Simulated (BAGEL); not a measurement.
# triplet C2H2O at 3 levels

Aim: a comparison of 3 runs (UHF/STO-3G, ROHF/cc-pVTZ, UHF/cc-pVTZ) of triplet C2H2O. 

Program for the calculation: BAGEL 1.2.2.

1 further run of the same task is left out (it didn't finish).

### Step 1. The structure to begin with

C2H2O: 5 atoms, total charge 0, spin state triplet. As SMILES of the parent species, `C#CO`. Geometry: relaxed at PBE0-D4/def2-TZVP. That shape belongs to the parent species and isn't relaxed for this state.

Bond lengths: C1–C2 1.198 Å, C2–O3 1.301 Å, C1–H4 1.062 Å, O3–H5 0.964 Å. Angles: C1–C2–O3 176.6°, C2–C1–H4 179.7°, C2–O3–H5 110.2°.

### Step 2. The energy at UHF/STO-3G (density fitting with cc-pvqz-jkfit) (run 1)

Input file hf.json:

```json
{ "bagel": [

{
  "title": "molecule",
  "basis": "sto-3g",
  "df_basis": "cc-pvqz-jkfit",
  "angstrom": true,
  "geometry": [
    { "atom": "C", "xyz": [   -1.027960,    0.038650,   -0.424070 ] },
    { "atom": "C", "xyz": [    0.009820,   -0.053000,    0.166870 ] },
    { "atom": "O", "xyz": [    1.097770,   -0.176120,    0.869910 ] },
    { "atom": "H", "xyz": [   -1.945390,    0.121870,   -0.953240 ] },
    { "atom": "H", "xyz": [    1.865760,    0.068610,    0.340550 ] }
  ]
},
{ "title": "uhf", "charge": 0, "nopen": 2 },
{ "title": "print", "file": "orbitals.molden", "orbitals": true }

]}
```

The run is started by

```bash
BAGEL_NUM_THREADS=1 BAGEL hf.json > hf.out
```

Log:

```text
* using 1 threads per process

  ===============================================================
  ===============================================================

  *** Geometry ***

  { "atom" : "C", "xyz" : [     -1.942563,      0.073038,     -0.801376 ] },
  { "atom" : "C", "xyz" : [      0.018557,     -0.100155,      0.315339 ] },
  { "atom" : "O", "xyz" : [      2.074485,     -0.332819,      1.643892 ] },
  { "atom" : "H", "xyz" : [     -3.676254,      0.230301,     -1.801363 ] },
  { "atom" : "H", "xyz" : [      3.525775,      0.129654,      0.643546 ] },

  Number of auxiliary basis functions:      420

  Since a DF basis is specified, we compute 2- and 3-index integrals:
    o Being stored without compression. Storage requirement is 0.001 GB

  Number of basis functions:       17
  Number of electrons      :       22

    * METHOD: MOLECULE                             0.08

  *** Open-shell HF ***

  === Nuclear Repulsion ===
    58.4599659765

      * DIIS with orbital gradients will be used.

  === UHF iteration (sto-3g) ===
      0       -149.40028751          0.02764843           0.01
      1       -149.43345938          0.00934590           0.01
      2       -149.43846003          0.00392639           0.01
      3       -149.44013232          0.00241007           0.01
      4       -149.44097136          0.00124218           0.01
      5       -149.44131830          0.00038031           0.01
      6       -149.44134494          0.00023539           0.01
      7       -149.44135549          0.00014195           0.01
      8       -149.44136151          0.00005750           0.01
      9       -149.44136252          0.00001125           0.01
     10       -149.44136259          0.00000269           0.01
     11       -149.44136261          0.00000100           0.01
     12       -149.44136261          0.00000062           0.01
     13       -149.44136262          0.00000042           0.01
     14       -149.44136262          0.00000038           0.01
     15       -149.44136262          0.00000040           0.01
     16       -149.44136262          0.00000033           0.01
     17       -149.44136262          0.00000019           0.01
     18       -149.44136262          0.00000008           0.01
     19       -149.44136262          0.00000005           0.01
     20       -149.44136262          0.00000002           0.01
     21       -149.44136262          0.00000001           0.01
     22       -149.44136262          0.00000001           0.01
     23       -149.44136262          0.00000001           0.01
     24       -149.44136262          0.00000001           0.01
     25       -149.44136262          0.00000001           0.01
     26       -149.44136262          0.00000001           0.01
    * SCF iteration converged.

    * S^2 (UHF) is 2.0175

    * Permanent dipole moment:
           (   -0.416742,    -0.154334,     0.353832) a.u.

    * METHOD: UHF                                  0.18

    * METHOD: PRINT                                0.00

  ===============================================================
```

It took 0.62 s on 1 thread of Intel Xeon 6975P-C (Granite Rapids), shared host; peak memory 0.077 GiB.

### Step 3. A single-point energy at ROHF/cc-pVTZ (density fitting with cc-pvqz-jkfit) (run 2)

Input file calc.json:

```json
{ "bagel" : [

{
  "title" : "molecule",
  "basis" : "cc-pvtz.json",
  "df_basis" : "cc-pvqz-jkfit",
  "angstrom" : "true",
  "geometry" : [
    { "atom" : "C", "xyz" : [      -1.027960,       0.038650,      -0.424070 ] },
    { "atom" : "C", "xyz" : [       0.009820,      -0.053000,       0.166870 ] },
    { "atom" : "O", "xyz" : [       1.097770,      -0.176120,       0.869910 ] },
    { "atom" : "H", "xyz" : [      -1.945390,       0.121870,      -0.953240 ] },
    { "atom" : "H", "xyz" : [       1.865760,       0.068610,       0.340550 ] }
  ]
},

{
  "title" : "rohf",
  "nopen" : 2
},

{
  "title" : "print",
  "file" : "orbitals.molden",
  "orbitals" : "true"
}

]}
```

The basis set cc-pVTZ is read from a file made from the Basis Set Exchange's data (not shown).

The run is started by

```bash
BAGEL_NUM_THREADS=1 BAGEL calc.json > calc.out
```

Log:

```text
* using 1 threads per process

  ===============================================================
  ===============================================================

  *** Geometry ***

  { "atom" : "C", "xyz" : [     -1.942563,      0.073038,     -0.801376 ] },
  { "atom" : "C", "xyz" : [      0.018557,     -0.100155,      0.315339 ] },
  { "atom" : "O", "xyz" : [      2.074485,     -0.332819,      1.643892 ] },
  { "atom" : "H", "xyz" : [     -3.676254,      0.230301,     -1.801363 ] },
  { "atom" : "H", "xyz" : [      3.525775,      0.129654,      0.643546 ] },

  Number of auxiliary basis functions:      420

  Since a DF basis is specified, we compute 2- and 3-index integrals:
    o Being stored without compression. Storage requirement is 0.047 GB

  Number of basis functions:      118
  Number of electrons      :       22

    * METHOD: MOLECULE                             0.16

  *** Open-shell HF ***

  === Nuclear Repulsion ===
    58.4599659765

      * DIIS with orbital gradients will be used.

  === ROHF iteration (cc-pvtz.json) ===
      0       -151.34397969          0.03106738           0.07
      1       -151.41384684          0.02575603           0.07
      2       -151.44272457          0.01921749           0.07
      3       -151.48992937          0.00200917           0.07
      4       -151.49199318          0.00083774           0.07
      5       -151.49280380          0.00062292           0.07
      6       -151.49335661          0.00033279           0.07
      7       -151.49371517          0.00021223           0.07
      8       -151.49388169          0.00014902           0.08
      9       -151.49398988          0.00012164           0.10
     10       -151.49407352          0.00008244           0.08
     11       -151.49411044          0.00005964           0.07
     12       -151.49413119          0.00004453           0.08
     13       -151.49413833          0.00002549           0.10
     14       -151.49413977          0.00001590           0.09
     15       -151.49414053          0.00000822           0.08
     16       -151.49414146          0.00000389           0.07
     17       -151.49414177          0.00000207           0.07
     18       -151.49414200          0.00000143           0.07
     19       -151.49414194          0.00000050           0.08
     20       -151.49414203          0.00000025           0.08
     21       -151.49414204          0.00000017           0.08
     22       -151.49414204          0.00000009           0.09
     23       -151.49414205          0.00000005           0.08
     24       -151.49414205          0.00000004           0.08
     25       -151.49414205          0.00000003           0.08
     26       -151.49414205          0.00000002           0.08
     27       -151.49414205          0.00000002           0.08
     28       -151.49414205          0.00000001           0.07
     29       -151.49414205          0.00000001           0.07
    * SCF iteration converged.

    * S^2 (ROHF) is 2.0000

    * Permanent dipole moment:
           (    2.693562,     0.054784,     0.628641) a.u.

    * METHOD: ROHF                                 2.40

    * METHOD: PRINT                                0.01

  ===============================================================
```

Wall time 2.9 s (1 thread of Intel Xeon 6975P-C (Granite Rapids), shared host); peak memory 0.11 GiB.

### Step 4. A single-point energy at UHF/cc-pVTZ (density fitting with cc-pvqz-jkfit) (run 3)

Input file input.json:

```json
{ "bagel" : [

{
  "title" : "molecule",
  "basis" : "cc-pvtz.json",
  "df_basis" : "cc-pvqz-jkfit",
  "angstrom" : "true",
  "geometry" : [
    { "atom" : "C", "xyz" : [   -1.027960,    0.038650,   -0.424070 ] },
    { "atom" : "C", "xyz" : [    0.009820,   -0.053000,    0.166870 ] },
    { "atom" : "O", "xyz" : [    1.097770,   -0.176120,    0.869910 ] },
    { "atom" : "H", "xyz" : [   -1.945390,    0.121870,   -0.953240 ] },
    { "atom" : "H", "xyz" : [    1.865760,    0.068610,    0.340550 ] }
  ]
},
{ "title" : "uhf", "nopen" : 2 },
{ "title" : "print", "file" : "orbitals.molden", "orbitals" : "true" }

]}
```

The basis set cc-pVTZ is read from a file made from the Basis Set Exchange's data (not shown).

The run is started by

```bash
BAGEL_NUM_THREADS=1 BAGEL input.json > input.out
```

Log:

```text
* using 1 threads per process

  ===============================================================
  ===============================================================

  *** Geometry ***

  { "atom" : "C", "xyz" : [     -1.942563,      0.073038,     -0.801376 ] },
  { "atom" : "C", "xyz" : [      0.018557,     -0.100155,      0.315339 ] },
  { "atom" : "O", "xyz" : [      2.074485,     -0.332819,      1.643892 ] },
  { "atom" : "H", "xyz" : [     -3.676254,      0.230301,     -1.801363 ] },
  { "atom" : "H", "xyz" : [      3.525775,      0.129654,      0.643546 ] },

  Number of auxiliary basis functions:      420

  Since a DF basis is specified, we compute 2- and 3-index integrals:
    o Being stored without compression. Storage requirement is 0.047 GB

  Number of basis functions:      118
  Number of electrons      :       22

    * METHOD: MOLECULE                             0.16

  *** Open-shell HF ***

  === Nuclear Repulsion ===
    58.4599659765

      * DIIS with orbital gradients will be used.

  === UHF iteration (cc-pvtz.json) ===
      0       -151.34397969          0.03106738           0.11
      1       -151.42149855          0.02516074           0.11
      2       -151.45275680          0.01851002           0.09
      3       -151.49607627          0.00176062           0.09
      4       -151.49858345          0.00086403           0.08
      5       -151.49970546          0.00072503           0.08
      6       -151.50070800          0.00053475           0.08
      7       -151.50154439          0.00040911           0.09
      8       -151.50217255          0.00029686           0.08
      9       -151.50243264          0.00018384           0.08
     10       -151.50257465          0.00014798           0.09
     11       -151.50260611          0.00008315           0.08
     12       -151.50262175          0.00006283           0.08
     13       -151.50263056          0.00005328           0.09
     14       -151.50264514          0.00003968           0.08
     15       -151.50265452          0.00002512           0.08
     16       -151.50265771          0.00001591           0.08
     17       -151.50265828          0.00001048           0.08
     18       -151.50265859          0.00000419           0.07
     19       -151.50265865          0.00000243           0.07
     20       -151.50265866          0.00000093           0.11
     21       -151.50265867          0.00000060           0.07
     22       -151.50265867          0.00000042           0.07
     23       -151.50265867          0.00000028           0.07
     24       -151.50265867          0.00000023           0.07
     25       -151.50265867          0.00000016           0.07
     26       -151.50265867          0.00000011           0.07
     27       -151.50265867          0.00000006           0.08
     28       -151.50265867          0.00000004           0.07
     29       -151.50265867          0.00000004           0.07
     30       -151.50265867          0.00000003           0.07
     31       -151.50265867          0.00000002           0.07
     32       -151.50265867          0.00000001           0.07
     33       -151.50265867          0.00000001           0.07
    * SCF iteration converged.

    * S^2 (UHF) is 2.0627

    * Permanent dipole moment:
           (    2.560051,     0.089228,     0.482488) a.u.

    * METHOD: UHF                                  2.82

    * METHOD: PRINT                                0.01

  ===============================================================
```

It took 3.6 s on 1 thread of Intel Xeon 6975P-C (Granite Rapids), shared host; peak memory 0.11 GiB.

### Step 5. All runs side by side

| run | level | energy (Eh) | dipole moment (D) | ⟨S²⟩ | wall time |
| --- | --- | --- | --- | --- | --- |
| 1 | UHF/STO-3G (density fitting with cc-pvqz-jkfit) | -149.441363 | 1.44 | 2.018 | 0.62 s |
| 2 | ROHF/cc-pVTZ (density fitting with cc-pvqz-jkfit) | -151.494142 | 7.03 | 2.000 | 2.9 s |
| 3 | UHF/cc-pVTZ (density fitting with cc-pvqz-jkfit) | -151.502659 | 6.63 | 2.063 | 3.6 s |

### Step 6. What came out

| quantity | value |
| --- | --- |
| run 3: total energy | -151.50266 Eh |
| run 3: dipole moment | 6.63 D |
| run 3: ⟨S²⟩ | 2.063 |

In words: The dipole moment (its size) runs from 1.44 D (UHF/STO-3G) to 7.03 D (ROHF/cc-pVTZ). The two ends differ in method and basis. So wide a spread suggests that the runs ended on unlike SCF solutions, not only an effect of the method. In run 1 the basis is minimal, so the values are rough. All runs together took 7.1 s, the longest 3.6 s.
